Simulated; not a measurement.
This script for the interaction energy of a dimer with the counterpoise correction of CH₄O, SMILES CO with the program through its Python package holds a mistake.

The script, `dimer_ch4o.py`:
```python
"""Interaction energy of two CH4O molecules, with the counterpoise correction."""

import dft as az

FIRST = [
    ("C", (-0.09, -0.2115, -0.2818)),
    ("O", (-0.1654, 0.3133, 1.0209)),
    ("H", (-0.8679, -0.9688, -0.3547)),
    ("H", (0.8814, -0.6796, -0.4743)),
    ("H", (-0.2714, 0.5585, -1.0395)),
    ("H", (0.5133, 0.9881, 1.1293)),
]
SECOND = [
    ("C", (3.5058, 1.8395, 2.7459)),
    ("O", (2.2974, 2.2104, 3.3628)),
    ("H", (4.2984, 2.3521, 3.2872)),
    ("H", (3.5354, 2.1478, 1.6954)),
    ("H", (3.6757, 0.759, 2.8056)),
    ("H", (1.5656, 1.7793, 2.9087)),
]

def energy(atoms, ghosts=()):
    molecule = az.Crystal.molecule()
    for symbol, xyz in atoms:
        molecule = molecule.atom(symbol, xyz)
    calc = (
        molecule
        .basis(gaussian="def2-SVP")
        .functional("r2scan", dispersion="d3bj")
    )
    deck = calc.input()
    if ghosts:
        deck = deck.set(az.key.basis.gaussian.ghost_atoms, [{"symbol": s, "position_ang": list(xyz)} for s, xyz in ghosts])
    return az.Session.from_dict(deck).plan().execute().report["free_energy_ev"]

# ghost atoms carry the functions of the partner
both = energy(FIRST + SECOND)
alone = energy(FIRST) + energy(SECOND)
ghosted = energy(FIRST, SECOND) + energy(SECOND, FIRST)
print(f"dimer {both:.6f} eV")
print(f"interaction, uncorrected   {23.060548 * (both - alone):8.3f} kcal/mol")
print(f"interaction, counterpoise  {23.060548 * (both - ghosted):8.3f} kcal/mol")
print(f"basis-set superposition    {23.060548 * (alone - ghosted):8.3f} kcal/mol")
```

```console
$ python dimer_ch4o.py
Traceback (most recent call last):
  File "dimer_ch4o.py", line 37, in <module>
    both = energy(FIRST + SECOND)
  File "dimer_ch4o.py", line 28, in energy
    .basis(gaussian="def2-SVP")
     ^^^^^
AttributeError: 'Crystal' object has no attribute 'basis'
$ echo $?
1
```

Find the fault and give the corrected script.

The fault: settings are called on the crystal, without .calculation(). The correction:

```diff
--- before
+++ after
@@ -26,3 +26,3 @@
     calc = (
-        molecule
+        molecule.calculation()
         .basis(gaussian="def2-SVP")
```

With that change:

```console
$ python dimer_ch4o.py
DeckWarning: the engine holds no damping parameters fitted to this dispersion correction and functional, so the run takes those fitted to r2scan beside the three-body term, which d3bj leaves out (hamiltonian.dispersion, under Limitations)
dimer -6289.152698 eV
interaction, uncorrected      0.088 kcal/mol
interaction, counterpoise     0.719 kcal/mol
basis-set superposition       0.631 kcal/mol
```
(Warnings from the package without file and line.)

Notes:
- Total energies depend on the basis set; only differences at equal settings carry meaning.
- The dimer is a generated trial pose of unrelaxed monomers, not a minimum, so the figure is no binding energy, and the basis set is small.
- A dispersion term here runs with damping parameters fitted for another variant or functional.
- Hardware and time: 8.8 s on 1 thread of AMD EPYC 7B13 (Zen 3), on a shared host, peak memory 0.2 GiB.
